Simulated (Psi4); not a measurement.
# A workflow on C2H6 (SMILES CC)

We compute a structure relaxation (r2SCAN-3c/def2-mTZVPP), then the harmonic vibrations, then the energy (MP2/def2-TZVPP) of C2H6. 

The calculation is run with Psi4 1.11.

## 1. Starting point

C2H6 has 8 atoms, charge 0, and is taken as a singlet. SMILES: `CC`. All atoms were displaced at random from a relaxed shape. The run starts from this shape.

Bond lengths: C1–C2 1.487 Å, C1–H3 1.029 Å, C1–H4 1.276 Å, C1–H5 1.067 Å, C2–H6 1.153 Å, C2–H7 1.081 Å, C2–H8 1.141 Å. Some angles: C1–C2–H6 111.3°, C1–C2–H7 113.6°, C1–C2–H8 113.2°, C2–C1–H3 113.7°, C2–C1–H4 114.7°, C2–C1–H5 112.7°, H6–C2–H7 104.9°, H6–C2–H8 108.0°, H7–C2–H8 105.3°, H3–C1–H4 102.2°.

## 2. A geometry optimisation at r2SCAN-3c/def2-mTZVPP (density fitting) (run 1)

c2h6.inp reads:

```
memory 1600 MB

molecule mol {
  0 1
  C     -0.42782077     0.23151413    -1.34173011
  C      0.70573901    -0.24591195     1.18536473
  H      0.08576144    -1.07340223    -2.68925224
  H     -2.83505217     0.11130865    -1.40626615
  H     -0.30251492     2.16528977    -1.89636473
  H     -0.11108566     1.10392509     2.68799368
  H      2.72409123     0.05968889     1.24742522
  H      0.41561314    -2.26692680     1.87858052
  units au
  symmetry c1
}

set {
  reference rks
  geom_maxiter 60
}

result, w = optimize("r2scan-3c", return_wfn=True)
print_variables()
```

On the command line:

```
$ psi4 c2h6.inp c2h6.out -n 1
```

c2h6.out:

```text
[...]
  Running in c1 symmetry.
[...]
  Nuclear repulsion =   42.050311993920239
[...]
  Multiplicity = 1
[...]
  Nalpha       = 9
  Nbeta        = 9
[...]
    Number of basis functions: 68
[...]
   @DF-RKS iter   1:   -79.36634170577145   -1.73856e-01   1.29919e-02 ADIIS/DIIS
[...]
   @DF-RKS iter   5:   -79.79065668787158   -9.74865e-12   5.65173e-09 DIIS
[...]
    Orbital Energies [Eh]
    ---------------------
    Doubly Occupied:
       1A    -10.019173     2A    -10.019045     3A     -0.716970
       4A     -0.580277     5A     -0.400597     6A     -0.400588
       7A     -0.336571     8A     -0.309106     9A     -0.309095
[...]
  @DF-RKS Final Energy:   -79.79065668787158
   => Energetics <=
    Nuclear Repulsion Energy =             42.1942668666503664
    One-Electron Energy =                -189.2505267717432389
    Two-Electron Energy =                  80.3011559208457584
    DFT Exchange-Correlation Energy =     -13.0386460675941223
    Empirical Dispersion Energy =           0.0030933639696719
    VV10 Nonlocal Energy =                  0.0000000000000000
    Total Energy =                        -79.7906566878715751
[...]
 Multipole Moments:
 ------------------------------------------------------------------------------------
     Multipole            Electronic (a.u.)      Nuclear  (a.u.)        Total (a.u.)
 ------------------------------------------------------------------------------------
 L = 1.  Multiply by 2.5417464519 to convert [e a0] to [Debye]
 Dipole X            :          0.0001050           -0.0000945            0.0000106
 Dipole Y            :          0.0000980           -0.0001059           -0.0000078
 Dipole Z            :          0.0000786           -0.0000997           -0.0000211
 Magnitude           :                                                    0.0000248
[...]
  -Total Gradient:
     Atom            X                  Y                   Z
    ------   -----------------  -----------------  -----------------
       1       -0.000010644573     0.000029319523    -0.000041643358
       2        0.000057792892    -0.000006599115     0.000036513467
       3       -0.000012692922    -0.000001528210     0.000009458605
       4       -0.000007228204     0.000004353563     0.000005276196
       5        0.000005991883    -0.000020092384    -0.000002192235
       6       -0.000012502776    -0.000000067066     0.000006739333
       7       -0.000022188239     0.000007811787    -0.000009147762
       8        0.000001623882    -0.000013122632    -0.000005119672
[...]
    Final optimized geometry and variables:
    Molecular point group: c1
    Full point group: C1
    Geometry (in Bohr), charge = 0, multiplicity = 1:
    C           -0.615257415257     0.246055134450    -1.281839537864
    C            0.615273410685    -0.246037212068     1.281856412178
    H            0.125184675140    -1.033511375710    -2.727725171238
    H           -2.663422492402    -0.025873213944    -1.195938368084
    H           -0.267673119452     2.181253180698    -1.922298702497
    H           -0.128744193030     1.030234042497     2.728891395783
    H            2.662772906284     0.030522486542     1.196978986546
    H            0.271691768639    -2.182838518812     1.919890939927
  Variable Map:
  ----------------------------------------------------------------------------
[...]
```

Standard output:

```text
Optimizer: Optimization complete!
```

It took 51 s on 1 thread of Intel Xeon 6975P-C (Granite Rapids), shared host; peak memory 1.1 GiB.

The path in brief:

| step | energy from the first frame kept (eV) | largest force (eV/Å) |
| --- | --- | --- |
| 0 | 0.0000 | 5.2269 |
| 1 | -0.6017 | 2.1399 |
| 2 | -0.6602 | 0.8695 |
| 3 | -0.6679 | 0.5128 |
| 4 | -0.6713 | 0.2882 |
| 5 | -0.6721 | 0.1430 |
| 6 | -0.6725 | 0.0099 |
| 7 | -0.6724 | 0.0035 |

After the run. Bond lengths: C1–C2 1.527 Å, C1–H3 1.094 Å, C1–H4 1.094 Å, C1–H5 1.094 Å, C2–H6 1.094 Å, C2–H7 1.094 Å, C2–H8 1.094 Å. Some angles: C1–C2–H6 111.3°, C1–C2–H7 111.3°, C1–C2–H8 111.3°, C2–C1–H3 111.3°, C2–C1–H4 111.3°, C2–C1–H5 111.3°, H6–C2–H7 107.6°, H6–C2–H8 107.6°, H7–C2–H8 107.6°, H3–C1–H4 107.6°.

## 3. Vibrational wavenumbers at r2SCAN-3c/def2-mTZVPP (density fitting) (run 2)

c2h6.inp reads:

```
memory 1.6 GB

molecule molecule1 {
  0 1
  C     -0.267256     0.128937    -0.714524
  C      0.383912    -0.131467     0.642126
  H      0.124569    -0.548181    -1.479654
  H     -1.351099    -0.014961    -0.669067
  H     -0.083323     1.153000    -1.053440
  H     -0.009805     0.543906     1.407864
  H      1.467402     0.014882     0.597210
  H      0.202097    -1.156378     0.979759
}

set globals {
  t 298.15
  rotational_symmetry_number 6
}

E, wfn = frequency("r2scan-3c", return_wfn=True)
print_variables()
```

On the command line:

```
$ psi4 c2h6.inp c2h6.out -n 1
```

c2h6.out, shortened:

```text
[...]
  Running in c1 symmetry.
[...]
  Nuclear repulsion =   42.194264298845624
[...]
  Multiplicity = 1
[...]
  Nalpha       = 9
  Nbeta        = 9
[...]
    Number of basis functions: 68
[...]
   @DF-RKS iter   1:   -79.42338675631898   -2.06912e-01   1.25476e-02 DIIS/ADIIS
[...]
   @DF-RKS iter   9:   -79.79065885442095   -7.95382e-11   9.29234e-09 DIIS
[...]
  @DF-RKS Final Energy:   -79.79065885442095
   => Energetics <=
    Nuclear Repulsion Energy =             42.1964577009542197
    One-Electron Energy =                -189.2546814050552086
    Two-Electron Energy =                  80.3033519984862494
    DFT Exchange-Correlation Energy =     -13.0388813773724461
    Empirical Dispersion Energy =           0.0030942285662298
    VV10 Nonlocal Energy =                  0.0000000000000000
    Total Energy =                        -79.7906588544209541
[...]
 Multipole Moments:
[...]
  -Total Gradient:
     Atom            X                  Y                   Z
    ------   -----------------  -----------------  -----------------
       1       -0.000143909454    -0.000089661335    -0.000005012473
       2        0.000067901097    -0.000250615534     0.000115111822
       3       -0.000011649209    -0.000003925323     0.000010592941
       4       -0.000019501458     0.000007115192    -0.000017977407
       5        0.000020105661    -0.000022247729     0.000021834828
       6        0.000079709976     0.000091749387    -0.000023203856
       7       -0.000069192241    -0.000005007468     0.000178675918
       8        0.000076565467     0.000273042168    -0.000280137954
[...]
  ==> Harmonic Vibrational Analysis <==
[...]
  Freq [cm^-1]                 317.6081            830.3363            830.4044
[...]
  IR activ [km/mol]             0.0000              5.8552              5.8643
[...]
  Freq [cm^-1]                1000.3868           1216.7013           1219.7425
[...]
  IR activ [km/mol]             0.0000              0.0001              0.0000
[...]
  Freq [cm^-1]                1398.6432           1419.8756           1499.2995
[...]
  IR activ [km/mol]             3.8438              0.0001             12.9361
[...]
  Freq [cm^-1]                1499.4657           1501.1444           1502.5085
[...]
  IR activ [km/mol]            14.6237              1.5551              0.2872
[...]
  Freq [cm^-1]                3021.5510           3022.9776           3087.5952
[...]
  Freq [cm^-1]                3087.8725           3112.4291           3112.5789
[...]
```

On the terminal:

```text
Warning: used thermodynamics relations inappropriate for low-frequency modes: ['317.6081']
```

It took 4.9 min on 1 thread of Intel Xeon 6975P-C (Granite Rapids), shared host; peak memory 1 GiB.

## 4. A single-point energy at MP2/def2-TZVPP (density fitting, density fitting for correlation) (run 3)

calc.py reads:

```python
import psi4

psi4.set_memory('1600 MB')
psi4.set_num_threads(1)
psi4.core.set_output_file('run.log', False)

mol = psi4.geometry("""
0 1
C     -0.267256     0.128937    -0.714524
C      0.383912    -0.131467     0.642126
H      0.124569    -0.548181    -1.479654
H     -1.351099    -0.014961    -0.669067
H     -0.083323     1.153000    -1.053440
H     -0.009805     0.543906     1.407864
H      1.467402     0.014882     0.597210
H      0.202097    -1.156378     0.979759
""")

psi4.set_options(dict(basis='def2-TZVPP', num_frozen_docc=2))

E, wfn = psi4.energy("mp2", molecule=mol, return_wfn=True)
print('E =', round(E, 9))
```

On the command line:

```
$ python calc.py
```

run.log:

```text
[...]
  Running in c1 symmetry.
[...]
  Nuclear repulsion =   42.194264298845624
[...]
  Multiplicity = 1
[...]
  Nalpha       = 9
  Nbeta        = 9
[...]
    Number of basis functions: 146
[...]
   @DF-RHF iter   1:   -79.15709056880009   -4.96586e-01   2.84740e-03 ADIIS/DIIS
[...]
   @DF-RHF iter   9:   -79.26161749332456   -3.35376e-12   1.75765e-09 DIIS
[...]
    Orbital Energies [Eh]
    ---------------------
    Doubly Occupied:
       1A    -11.211975     2A    -11.211371     3A     -1.016364
       4A     -0.840057     5A     -0.595493     6A     -0.595480
       7A     -0.509893     8A     -0.485753     9A     -0.485738
[...]
  @DF-RHF Final Energy:   -79.26161749332456
   => Energetics <=
    Nuclear Repulsion Energy =             42.1942642988456242
    One-Electron Energy =                -189.0075162208714232
    Two-Electron Energy =                  67.5516344287012487
    Total Energy =                        -79.2616174933245645
[...]
 Multipole Moments:
 ------------------------------------------------------------------------------------
     Multipole            Electronic (a.u.)      Nuclear  (a.u.)        Total (a.u.)
 ------------------------------------------------------------------------------------
 L = 1.  Multiply by 2.5417464519 to convert [e a0] to [Debye]
 Dipole X            :          0.0001157           -0.0000951            0.0000206
 Dipole Y            :          0.0001073           -0.0001063            0.0000009
 Dipole Z            :          0.0000823           -0.0001003           -0.0000181
 Magnitude           :                                                    0.0000274
[...]
```

Standard output:

```text
E = -79.630580215
```

It took 3.3 s on 1 thread of Intel Xeon 6975P-C (Granite Rapids), shared host; peak memory 0.25 GiB.

## 5. Results

```
                                                                               quantity             value
                                  run 1, r2SCAN-3c/def2-mTZVPP: total energy at the end      -79.79066 Eh
                                            run 1, r2SCAN-3c/def2-mTZVPP: dipole moment            0.00 D
                                              run 1, r2SCAN-3c/def2-mTZVPP: HOMO energy          -8.41 eV
                                              run 1, r2SCAN-3c/def2-mTZVPP: LUMO energy           2.95 eV
                                            run 1, r2SCAN-3c/def2-mTZVPP: HOMO–LUMO gap          11.36 eV
                               run 2, r2SCAN-3c/def2-mTZVPP: lowest harmonic wavenumber          318 cm⁻¹
                              run 2, r2SCAN-3c/def2-mTZVPP: highest harmonic wavenumber         3113 cm⁻¹
                                        run 2, r2SCAN-3c/def2-mTZVPP: zero-point energy      195.5 kJ/mol
run 2, r2SCAN-3c/def2-mTZVPP: ideal-gas entropy at 298.15 K (symmetry number 6 as used)  54.4 cal/(mol K)
                                                    run 3, MP2/def2-TZVPP: total energy      -79.63058 Eh
                             run 3, MP2/def2-TZVPP: HOMO energy (Hartree–Fock orbitals)         -13.22 eV
                             run 3, MP2/def2-TZVPP: LUMO energy (Hartree–Fock orbitals)           3.86 eV
                           run 3, MP2/def2-TZVPP: HOMO–LUMO gap (Hartree–Fock orbitals)          17.07 eV
                     run 3, MP2/def2-TZVPP: correlation energy (2 core orbitals frozen)        -369.0 mEh
```

In words: The optimisation (run 1, r2SCAN-3c/def2-mTZVPP) took 8 steps and changed the energy by -0.672 eV. All 18 modes (run 2, r2SCAN-3c/def2-mTZVPP) are real, so the shape is a minimum at this level.
